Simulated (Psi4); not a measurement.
# PBE0/cc-pVQZ (density fitting, sweep point 6) run of C3H2O (2-cyclopropen-1-one)

What is the vertical singlet–triplet gap of C3H2O (2-cyclopropen-1-one) at PBE0/cc-pVQZ (density fitting, sweep point 6)? 

The results are computed with Psi4 1.11.

**1. The structure to begin with**

C3H2O: 6 atoms, total charge 0, spin state singlet. As SMILES, `O=c1cc1`. Geometry: relaxed at PBE0-D4/def2-TZVP.

Bond lengths: O1–C2 1.196 Å, C2–C3 1.424 Å, C2–C4 1.424 Å, C3–C4 1.339 Å, C3–H5 1.083 Å, C4–H6 1.083 Å. Angles: O1–C2–C3 152.0°, O1–C2–C4 152.0°, C3–C2–C4 56.1°, C2–C3–C4 62.0°, C2–C4–C3 62.0°, C2–C3–H5 154.0°, C4–C3–H5 144.1°, C2–C4–H6 154.0°, C3–C4–H6 144.1°.

**2. The energy at PBE0/cc-pVQZ (density fitting, sweep point 6)**

File calc.py:

```python
import psi4

psi4.set_memory('1600 MB')
psi4.set_num_threads(1)
psi4.core.set_output_file('output.dat', False)

mol = psi4.geometry("""
O     -0.03667958    -3.51632678     1.60968761
C     -0.01523119    -1.46062601     0.66862290
C      1.11323766     0.43348428    -0.87356370
C     -1.09868677     0.96357135     0.23404258
H      2.57327786     1.17769622    -2.09857866
H     -2.53589908     2.40220095     0.45982706
units bohr
symmetry c1
""")

psi4.set_options(dict(puream=True, scf_type='df', dft_radial_points=99, dft_spherical_points=590))

result, w = psi4.energy("pbe0/cc-pVQZ", return_wfn=True)
print(f'pbe0/cc-pVQZ energy: {result:.10f} Eh')
```

On the command line:

```console
$ python calc.py
```

output.dat:

```text
[...]
  Running in c1 symmetry.
[...]
  Nuclear repulsion =   96.039462989063168
[...]
  Multiplicity = 1
[...]
  Nalpha       = 14
  Nbeta        = 14
[...]
    Number of basis functions: 280
[...]
   @DF-RKS iter   1:  -190.28867957090506   -2.09375e-01   2.55892e-03 ADIIS/DIIS
[...]
   @DF-RKS iter   8:  -190.50929489897041   -1.03409e-08   1.57930e-07 DIIS
[...]
    Orbital Energies [Eh]
    ---------------------
    Doubly Occupied:
       1A    -19.184894     2A    -10.331010     3A    -10.287385
       4A    -10.286454     5A     -1.072006     6A     -0.950839
       7A     -0.626437     8A     -0.607312     9A     -0.491605
      10A     -0.454729    11A     -0.445193    12A     -0.408432
      13A     -0.321722    14A     -0.258416
[...]
  @DF-RKS Final Energy:  -190.50929489897041
   => Energetics <=
    Nuclear Repulsion Energy =             96.0394629890631677
    One-Electron Energy =                -447.8949035945065589
    Two-Electron Energy =                 180.5917920353311104
    DFT Exchange-Correlation Energy =     -19.2456463288581396
    Empirical Dispersion Energy =           0.0000000000000000
    VV10 Nonlocal Energy =                  0.0000000000000000
    Total Energy =                       -190.5092948989704098
[...]
 Multipole Moments:
 ------------------------------------------------------------------------------------
     Multipole            Electronic (a.u.)      Nuclear  (a.u.)        Total (a.u.)
 ------------------------------------------------------------------------------------
 L = 1.  Multiply by 2.5417464519 to convert [e a0] to [Debye]
 Dipole X            :         -0.0128490            0.0287115            0.0158625
 Dipole Y            :         -1.2309774            2.7504424            1.5194650
 Dipole Z            :          0.5634939           -1.2590672           -0.6955733
 Magnitude           :                                                    1.6711816
[...]
```

The script printed:

```text
pbe0/cc-pVQZ energy: -190.5092948990 Eh
```

It took 64 s on 1 thread of Intel Xeon at 2.70GHz, shared host; peak memory 1.3 GiB.

**3. The triplet**

File calc.py:

```python
import psi4

psi4.set_memory('1600 MB')
psi4.set_num_threads(1)
psi4.set_output_file('psi4.out', False)

m = psi4.geometry("""
0 3
O     -0.03667958    -3.51632678     1.60968761
C     -0.01523119    -1.46062601     0.66862290
C      1.11323766     0.43348428    -0.87356370
C     -1.09868677     0.96357135     0.23404258
H      2.57327786     1.17769622    -2.09857866
H     -2.53589908     2.40220095     0.45982706
units au
symmetry c1
""")

psi4.set_options({
    'basis': 'cc-pVQZ',
    'reference': 'uks',
    'puream': True,
    'scf_type': 'df',
    'dft_radial_points': 99,
    'dft_spherical_points': 590,
    'maxiter': 100,
})

result, w = psi4.energy("pbe0", molecule=m, return_wfn=True)
print(f'pbe0 energy: {result:.10f} Eh')
for k, v in sorted(psi4.core.scalar_variables().items()):
    print(f'{k:45s} {v:18.10f}')
```

On the command line:

```console
$ python calc.py
```

psi4.out:

```text
[...]
  Running in c1 symmetry.
[...]
  Nuclear repulsion =   96.039462989063168
[...]
  Multiplicity = 3
[...]
  Nalpha       = 15
  Nbeta        = 13
[...]
    Number of basis functions: 280
[...]
   @DF-UKS iter   1:  -190.10435989008838   -2.50554e-02   2.67462e-03 DIIS/ADIIS
[...]
   @DF-UKS iter   9:  -190.37286955292126   -3.91794e-07   4.22382e-07 DIIS
[...]
   @S^2 Observed:                2.020837415E+00
[...]
    Orbital Energies [Eh]
    ---------------------
    Alpha Occupied:
       1A    -19.309787     2A    -10.371509     3A    -10.259109
       4A    -10.258256     5A     -1.172182     6A     -0.961768
       7A     -0.629112     8A     -0.604856     9A     -0.562276
      10A     -0.517181    11A     -0.501213    12A     -0.411132
      13A     -0.369911    14A     -0.339247    15A     -0.128039
    Alpha Virtual:
      16A      0.005958    17A      0.051831    18A      0.067771
      19A      0.079635    20A      0.127346    21A      0.128687
      22A      0.177368    23A      0.189140    24A      0.208550
      25A      0.254531    26A      0.263059    27A      0.268138
[...]
  @DF-UKS Final Energy:  -190.37286955292126
   => Energetics <=
    Nuclear Repulsion Energy =             96.0394629890631677
    One-Electron Energy =                -447.1049971260456459
    Two-Electron Energy =                 179.9120419257212689
    DFT Exchange-Correlation Energy =     -19.2193773416600600
    Empirical Dispersion Energy =           0.0000000000000000
    VV10 Nonlocal Energy =                  0.0000000000000000
    Total Energy =                       -190.3728695529212587
[...]
 Multipole Moments:
 ------------------------------------------------------------------------------------
     Multipole            Electronic (a.u.)      Nuclear  (a.u.)        Total (a.u.)
 ------------------------------------------------------------------------------------
 L = 1.  Multiply by 2.5417464519 to convert [e a0] to [Debye]
 Dipole X            :         -0.0241726            0.0287115            0.0045389
 Dipole Y            :         -2.3170455            2.7504424            0.4333969
 Dipole Z            :          1.0606685           -1.2590672           -0.1983987
 Magnitude           :                                                    0.4766713
[...]
```

On the terminal:

```text
pbe0 energy: -190.3728695529 Eh
CURRENT ENERGY                                   -190.3728695529
CURRENT REFERENCE ENERGY                         -190.3728695529
DD SOLVATION ENERGY                                 0.0000000000
DFT FUNCTIONAL TOTAL ENERGY                      -190.3728695529
DFT TOTAL ENERGY                                 -190.3728695529
DFT VV10 ENERGY                                     0.0000000000
DFT XC ENERGY                                     -19.2193773417
GRID ELECTRONS ALPHA                               15.0000000123
GRID ELECTRONS BETA                                13.0000000179
GRID ELECTRONS TOTAL                               28.0000000302
NUCLEAR REPULSION ENERGY                           96.0394629891
ONE-ELECTRON ENERGY                              -447.1049971260
PCM POLARIZATION ENERGY                             0.0000000000
PE ENERGY                                           0.0000000000
SCF ITERATION ENERGY                             -190.3728695529
SCF ITERATIONS                                      9.0000000000
SCF TOTAL ENERGY                                 -190.3728695529
TWO-ELECTRON ENERGY                               179.9120419257
XC GRID RADIAL POINTS                              99.0000000000
XC GRID SPHERICAL POINTS                          590.0000000000
XC GRID TOTAL POINTS                           334833.0000000000
```

It took 1.8 min on 1 thread of Intel Xeon at 2.70GHz, shared host; peak memory 1.3 GiB.

**4. Results**

At PBE0/cc-pVQZ (density fitting, sweep point 6):

| quantity | value |
| --- | --- |
| singlet: total energy | -190.50929 Eh |
| singlet: dipole moment | 4.25 D |
| singlet: HOMO energy | -7.03 eV |
| singlet: LUMO energy | -1.20 eV |
| singlet: HOMO–LUMO gap | 5.83 eV |
| triplet: total energy | -190.37287 Eh |
| triplet: dipole moment | 1.21 D |
| triplet: HOMO energy (highest over α and β) | -3.48 eV |
| triplet: ⟨S²⟩ | 2.021 |
| vertical energy of the triplet above the singlet | 3.712 eV |

**Reading.** At this shape the triplet lies 3.71 eV (86 kcal/mol) above the singlet.
